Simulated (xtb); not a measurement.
CHF3, triplet, at the geometry of the source list (a higher spin typed on purpose: for a closed-shell molecule this is an excited state); GFN2-xTB in xtb 6.7.1.

Here is a job for xtb.
```
$ xtb mol.xyz --gfn 2 --uhf 2 --acc 1000 --json

# file mol.xyz
5

F      1.09170000    -0.61180000    -0.38280000
C      0.00120000     0.00460000     0.05840000
F     -1.06050000    -0.69170000    -0.33100000
F     -0.05690000     1.20690000    -0.50290000
H      0.02450000     0.09200000     1.15840000
```

The log (banner, timings and long lists left out):

```
   ID    Z sym.   atoms
    1    9 F      1, 3, 4
    2    6 C      2
    3    1 H      5

           -------------------------------------------------
          |                Calculation Setup                |
           -------------------------------------------------

           -------------------------------------------------
          |                 G F N 2 - x T B                 |
           -------------------------------------------------

          ...................................................
          :                      SETUP                      :
          :.................................................:
          :  # basis functions                  17          :
          :  # atomic orbitals                  17          :
          :  # shells                            9          :
          :  # electrons                        26          :
          :  max. iterations                   250          :
          :  Hamiltonian                  GFN2-xTB          :
          :  restarted?                      false          :
          :  GBSA solvation                  false          :
          :  PC potential                    false          :
          :  electronic temp.          300.0000000     K    :
          :  accuracy                 1000.0000000          :
          :  -> integral cutoff          0.2000000E+02      :
          :  -> integral neglect         0.1000000E-04      :
          :  -> SCF convergence          0.1000000E-02 Eh   :
          :  -> wf. convergence          0.1000000E+00 e    :
          :  Broyden damping             0.4000000          :
          :  net charge                          0          :
          :  unpaired electrons                  2          :
          ...................................................

 iter      E             dE          RMSdq      gap      omega  full diag
   1    -16.2760732 -0.162761E+02  0.539E+00    0.53       0.0  T
   2    -16.2861469 -0.100737E-01  0.341E+00    0.00       1.0  T
   3    -16.2922049 -0.605800E-02  0.299E+00    0.24       1.0  T
   4    -16.2973555 -0.515067E-02  0.612E-01    0.07       1.0  T
   5    -16.2974814 -0.125904E-03  0.607E-01    0.10       1.0  T
   6    -16.2974176  0.638448E-04  0.652E-01    0.11       1.0  T

   *** convergence criteria satisfied after 6 iterations ***

 transition dipole moment (au) for excitation:          13          14
     X       Y       Z
  -0.0036   0.0089   0.4945  total (au/Debye):    0.495   1.257
 dE (eV)             :   16.501
 oscillator strength :  0.13987E+00

         :::::::::::::::::::::::::::::::::::::::::::::::::::::
         ::                     SUMMARY                     ::
         :::::::::::::::::::::::::::::::::::::::::::::::::::::
         :: total energy             -16.246987952199 Eh    ::
         :: gradient norm              0.614704253057 Eh/a0 ::
         :: HOMO-LUMO gap              0.107668787930 eV    ::
         ::.................................................::
         :: SCC energy               -16.297417558102 Eh    ::
         :: -> isotropic ES            0.022424078296 Eh    ::
         :: -> anisotropic ES          0.006170952600 Eh    ::
         :: -> anisotropic XC         -0.019873405301 Eh    ::
         :: -> dispersion             -0.001240854639 Eh    ::
         :: repulsion energy           0.050429605903 Eh    ::
         :: add. restraining           0.000000000000 Eh    ::
         :: total charge              -0.000000000040 e     ::
         :::::::::::::::::::::::::::::::::::::::::::::::::::::

           -------------------------------------------------
          |                Property Printout                |
           -------------------------------------------------

    * Orbital Energies and Occupations

         #    Occupation            Energy/Eh            Energy/eV
      -------------------------------------------------------------
         1        2.0000           -0.9044717             -24.6119
         2        2.0000           -0.8921338             -24.2762
         3        2.0000           -0.8909107             -24.2429
         4        2.0000           -0.6911348             -18.8067
         5        2.0000           -0.6519992             -17.7418
         6        2.0000           -0.6407700             -17.4362
         7        2.0000           -0.6401197             -17.4185
         8        2.0000           -0.5736046             -15.6086
         9        2.0000           -0.5733406             -15.6014
        10        2.0000           -0.5613654             -15.2755
        11        2.0000           -0.5603214             -15.2471
        12        2.0000           -0.5599263             -15.2364
        13        1.0000           -0.5239210             -14.2566
        14        0.8600            0.0824941               2.2448 (HOMO)
        15        0.0871            0.0864508               2.3524 (LUMO)
        16        0.0529            0.0869589               2.3663
        17                          0.1408372               3.8324
      -------------------------------------------------------------
                  HL-Gap            0.0039568 Eh            0.1077 eV
             Fermi-level           -0.2287027 Eh           -6.2233 eV

     #   Z          covCN         q      C6AA      α(0)
     1   9 F        0.789    -0.120    10.442     3.817
     2   6 C        3.275     0.247    21.743     7.511
     3   9 F        0.789    -0.121    10.452     3.819
     4   9 F        0.789    -0.120    10.446     3.818
     5   1 H        0.923     0.115     1.658     2.014

 Mol. C6AA /au·bohr⁶  :        240.635748
 Mol. C8AA /au·bohr⁸  :       4768.362448
 Mol. α(0) /au        :         20.978855

Wiberg/Mayer (AO) data.
largest (>0.10) Wiberg bond orders for each atom

 ---------------------------------------------------------------------------
     #   Z sym  total        # sym  WBO       # sym  WBO       # sym  WBO
 ---------------------------------------------------------------------------
     1   9 F    1.214 --     2 C    0.880     3 F    0.134     4 F    0.125
     2   6 C    3.165 --     3 F    0.914     1 F    0.880     4 F    0.849
                             5 H    0.522
     3   9 F    1.254 --     2 C    0.914     1 F    0.134     4 F    0.130
     4   9 F    1.182 --     2 C    0.849     3 F    0.130     1 F    0.125
     5   1 H    0.748 --     2 C    0.522
 ---------------------------------------------------------------------------

Topologies differ in total number of bonds
Writing topology from bond orders to xtbtopo.mol

molecular dipole:
                 x           y           z       tot (Debye)
 q only:        0.014       0.044       0.555
   full:        0.018       0.049       0.665       1.695
molecular quadrupole (traceless):
                xx          xy          yy          xz          yz          zz
 q only:       -0.670      -0.001      -0.658       0.040       0.158       1.328
  q+dip:       -1.286       0.000      -1.272       0.077       0.310       2.557
   full:       -1.333       0.003      -1.309       0.082       0.316       2.642

           -------------------------------------------------
          | TOTAL ENERGY              -16.246987952199 Eh   |
          | GRADIENT NORM               0.614704253057 Eh/α |
          | HOMO-LUMO GAP               0.107668787930 eV   |
           -------------------------------------------------

normal termination of xtb
```
